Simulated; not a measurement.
**A small benchmark: atomisation enthalpy at 298 K**

6 molecules with nitrogen; the atomisation enthalpy at 298 K in kJ/mol, computed less measured. Shapes, held fixed at every level: PBE0-D4/def2-TZVP. Flexible molecules stand in one conformer, not always the lowest. Thermal terms are harmonic and unscaled (PBE0-D4/def2-TZVP); the spin-orbit lowering of the free atoms is taken from their spectra. Programs: an electronic-structure code. Measured values: CRC Handbook of Chemistry and Physics, NIST-JANAF tables.

Levels: A = SPW92/def2-TZVPP; B = MP2/def2-SVP; C = CCSD/def2-TZVPP.

```
                        molecule  from tabulated heats     A     B     C
      NF3 (nitrogen trifluoride)                   843  +443   -80  -119
        C2H4N2S2 (dithiooxamide)                  3722  +774  -211  -277
C4H5N (cyclopropanecarbonitrile)                  4247  +674  -106  -212
                 C4H5N (pyrrole)                  4322  +741  -108  -223
        C2H8N2 (ethylenediamine)                  4141  +645  -245  -186
         C5H7N (1-methylpyrrole)                  5480  +906  -139  -265
```

(1) Which level does best on this set, which worst, and which err to one side?

## Answers

(1) 
```tsv
level	kind	mean error	mean absolute error	worst case
SPW92/def2-TZVPP	LDA	+697.2	697.2	C5H7N
MP2/def2-SVP	perturbation theory	-148.2	148.2	C2H8N2
CCSD/def2-TZVPP	coupled cluster or CI	-213.7	213.7	C2H4N2S2
```

On this set MP2/def2-SVP has the smallest mean absolute error and SPW92/def2-TZVPP the largest. SPW92/def2-TZVPP is too high in 6 of 6; MP2/def2-SVP is too low in 6 of 6; CCSD/def2-TZVPP is too low in 6 of 6. The heats of NF3 come from older tables and can be uncertain by 10 kJ/mol or more. Correlated wave functions converge slowly with the basis. CCSD also lacks the triples, which bind further. The set is small.

Run times: 24 timed runs behind this (inputs of 4 to 13 atoms) took 0.45 s to 4.8 min of wall time each (median 11 s), on 2 to 4 threads of various Arm Neoverse processors (where recorded). Launch command of the longest: `dft run in.yaml --threads 4 --pin off --events-out ev --progress --plain --max-ram 10444MiB`. Some hosts were shared, and the program was a development build.
